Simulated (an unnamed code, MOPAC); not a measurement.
One group Y is varied and pulled off as a radical: adamantane-like cage (HSn)3(YSn)S6. Gas-phase values, no solvent. Each species was relaxed from one start; no search for lower structures was made at this level. In the def2 sets, heavy atoms carry core potentials. Strings in code marks are SMILES.

Quantity: electronic energy of homolysis of the metal–ligand bond (relaxed doublet parts, no counterpoise, zero-point or spin–orbit term), in kcal/mol. Semi-empirical values (MOPAC) are differences of heats of formation. In def2-SVP and cc-pVDZ the basis set superposition error makes bonds too strong.

Level 1: PBE-D3(BJ)/def2-SVP // PBE0-D3(BJ)/def2-SVP (unnamed code)
Level 2: PM6 // PBE0-D3(BJ)/def2-SVP (MOPAC)
Level 3: PM7 // PBE0-D3(BJ)/def2-SVP (MOPAC)

```json
[
 {"species": "allyl: adamantane-like cage (HSn)3(allylSn)S6", "level 1": "50.4", "level 2": "39.7", "level 3": "26.9"},
 {"species": "methyl: adamantane-like cage (HSn)3(methylSn)S6", "level 1": "68.1", "level 2": "54.3", "level 3": "43.2"},
 {"species": "n-butyl: adamantane-like cage (HSn)3(n-butylSn)S6", "level 1": "64.4", "level 2": "45.7", "level 3": "31.0"},
 {"species": "vinyl: adamantane-like cage (HSn)3(vinylSn)S6", "level 1": "72.6", "level 2": "59.3", "level 3": "50.4"},
 {"species": "isopropyl: adamantane-like cage (HSn)3(isopropylSn)S6", "level 1": "60.8", "level 2": "40.7", "level 3": "22.5"}
]
```
